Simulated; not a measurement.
A nudged elastic band was laid between two geometries of CH₅B₂ (8 atoms, charge 0, multiplicity 2).

All numbers below come from UKS B3LYP-D4/def2-SVP.

```yaml
movable_images: 7
climbing_image: yes
spring: 5.0 eV/Å²
optimiser: quadratic models (default)
start_path: through a guess of the saddle point
force_threshold: 0.05 eV/Å
iteration_limit: 60
end_points: relaxed
```

Image 0:

```xyz
8
Properties=species:S:1:pos:R:3
B -0.859 0.778 -0.687
C 0.110 0.367 0.413
B 0.749 -1.013 0.478
H -1.784 0.059 -0.988
H -0.706 1.812 -1.297
H 0.477 1.145 1.103
H 1.944 -1.140 0.620
H 0.070 -2.008 0.358
```

Image 8:

```xyz
8
Properties=species:S:1:pos:R:3
B -0.860 0.777 -0.687
C 0.109 0.367 0.414
B 0.749 -1.014 0.478
H -0.708 1.814 -1.293
H -1.782 0.056 -0.991
H 0.476 1.146 1.104
H 1.944 -1.138 0.621
H 0.071 -2.008 0.354
```

(1) What changes between the two ends?

(2) Give the energies along the band, and the barrier.

(3) What is the geometry of the highest image?

(4) What are the harmonic wavenumbers there?

Results:

(1) No bond is made or broken. The dihedral H4–B1–C2–B3 goes from 48 to -130°. The two ends are copies of one structure, up to a mirror image or an exchange of like atoms.

(2) The forces met the threshold. The highest image is number 4 of 0 to 8, 0.079 eV above the ends, which have the same energy within 2 meV. A vibrational analysis at the climbing image gives one clearly imaginary mode, 85i cm⁻¹: a first-order saddle point.

```
image  path coordinate (Å)  energy (eV)  dihedral H4–B1–C2–B3 (°)
    0                 0.00        0.000                        48
    1                 0.67        0.027                        65
    2                 1.35        0.069                        85
    3                 2.02        0.068                       113
    4                 2.70        0.079                       137
    5                 3.24        0.076                       159
    6                 3.79        0.058                      -174
    7                 4.33        0.020                      -150
    8                 4.88        0.000                      -130
```

(3) 
```xyz
8
Properties=species:S:1:pos:R:3
B -0.897 0.785 -0.685
C 0.039 0.300 0.421
B 0.876 -0.984 0.400
H -1.981 1.241 -0.391
H -0.607 0.719 -1.857
H 0.114 0.929 1.323
H 1.960 -1.001 0.941
H 0.496 -1.990 -0.153
```

(4) 85i, 210, 337, 542, 726, 753, 902, 965, 1033, 1060, 1170, 1209, 1275, 2529, 2539, 2612, 2619, 3096 cm⁻¹.

Time of the run: 3.8 min on 1 thread of Arm Neoverse V2, with other jobs on the host, peak memory 0.24 GiB.
